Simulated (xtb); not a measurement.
xtb input (GFN2-xTB):

```bash
xtb mol.xyz --gfn 2 --sp --chrg -1 --uhf 0
```
mol.xyz:
```
8

C     -0.01241639     1.32206426    -0.15805984
O      0.00414915     0.05348056     0.61048173
C      0.00797392    -1.09297501    -0.17315524
H      0.86116398     1.24654712    -0.85628355
H     -0.89501764     1.23163680    -0.84304143
H      0.02047670    -1.98820923     0.47696201
H     -0.88196323    -1.15369441    -0.83042416
H      0.88880180    -1.13866028    -0.84377624
```

End of the output:

```
         :::::::::::::::::::::::::::::::::::::::::::::::::::::
         ::                     SUMMARY                     ::
         :::::::::::::::::::::::::::::::::::::::::::::::::::::
         :: total energy             -10.969720250951 Eh    ::
         :: gradient norm              0.022883988088 Eh/a0 ::
         :: HOMO-LUMO gap              8.328707112154 eV    ::
         ::.................................................::
         :: SCC energy               -11.053195906476 Eh    ::
         :: -> isotropic ES            0.166357223211 Eh    ::
         :: -> anisotropic ES         -0.002287394160 Eh    ::
         :: -> anisotropic XC         -0.000332908194 Eh    ::
         :: -> dispersion             -0.003958872685 Eh    ::
         :: repulsion energy           0.083475655524 Eh    ::
         :: add. restraining           0.000000000000 Eh    ::
         :: total charge              -1.000000000000 e     ::
         :::::::::::::::::::::::::::::::::::::::::::::::::::::

           -------------------------------------------------
          |                Property Printout                |
           -------------------------------------------------

    * Orbital Energies and Occupations

         #    Occupation            Energy/Eh            Energy/eV
      -------------------------------------------------------------
         1        2.0000           -0.4490023             -12.2180
         2        2.0000           -0.4078416             -11.0979
         3        2.0000           -0.3382969              -9.2055
         4        2.0000           -0.3224495              -8.7743
         5        2.0000           -0.3101717              -8.4402
         6        2.0000           -0.2694343              -7.3317
         7        2.0000           -0.2086774              -5.6784
         8        2.0000           -0.2015800              -5.4853
         9        2.0000           -0.1424675              -3.8767
        10        2.0000           -0.0391860              -1.0663 (HOMO)
        11                          0.2668883               7.2624 (LUMO)
        12                          0.3069996               8.3539
        13                          0.3462945               9.4232
        14                          0.3572987               9.7226
Note: The following floating-point exceptions are signalling: IEEE_DENORMAL
normal termination of xtb
        15                          0.4133413              11.2476
        16                          0.4413675              12.0102
        17                          0.4578581              12.4590
      -------------------------------------------------------------
                  HL-Gap            0.3060744 Eh            8.3287 eV
             Fermi-level            0.1138512 Eh            3.0980 eV

     #   Z          covCN         q      C6AA      α(0)
     1   6 C        2.691    -0.202    33.307     9.445
     2   8 O        1.690    -0.430    21.433     6.250
     3   6 C        3.631     0.120    18.994     6.274
     4   1 H        0.920    -0.178     9.316     4.773
     5   1 H        0.920    -0.178     9.316     4.773
     6   1 H        0.922    -0.050     4.083     3.160
     7   1 H        0.922    -0.041     3.870     3.077
     8   1 H        0.922    -0.041     3.870     3.077

 Mol. C6AA /au·bohr⁶  :        715.325298
 Mol. C8AA /au·bohr⁸  :      13661.955187
 Mol. α(0) /au        :         40.830240

Wiberg/Mayer (AO) data.
largest (>0.10) Wiberg bond orders for each atom

 ---------------------------------------------------------------------------
     #   Z sym  total        # sym  WBO       # sym  WBO       # sym  WBO
 ---------------------------------------------------------------------------
     1   6 C    2.810 --     4 H    0.956     5 H    0.956     2 O    0.843
     2   8 O    1.962 --     3 C    1.048     1 C    0.843
     3   6 C    3.989 --     2 O    1.048     6 H    0.972     7 H    0.966
                             8 H    0.966
     4   1 H    0.968 --     1 C    0.956
     5   1 H    0.968 --     1 C    0.956
     6   1 H    0.998 --     3 C    0.972
     7   1 H    0.998 --     3 C    0.966
     8   1 H    0.998 --     3 C    0.966
 ---------------------------------------------------------------------------

Topologies differ in total number of bonds
Writing topology from bond orders to xtbtopo.mol

molecular dipole:
                 x           y           z       tot (Debye)
 q only:        0.012      -1.268       0.181
   full:        0.014      -1.998      -0.412       5.186
molecular quadrupole (traceless):
                xx          xy          yy          xz          yz          zz
 q only:        1.556       0.049      -2.315      -0.024       2.120       0.759
  q+dip:        3.665       0.086      -5.795      -0.018       0.757       2.131
   full:        3.377       0.077      -5.334      -0.014       0.388       1.957

           -------------------------------------------------
          | TOTAL ENERGY              -10.969720250951 Eh   |
          | GRADIENT NORM               0.022883988088 Eh/α |
          | HOMO-LUMO GAP               8.328707112154 eV   |
           -------------------------------------------------

------------------------------------------------------------------------
------------------------------------------------------------------------
 total:
 SCF:
```

It need not be the lowest isomer of its formula. Whether it binds its extra electron was not tested at this geometry.
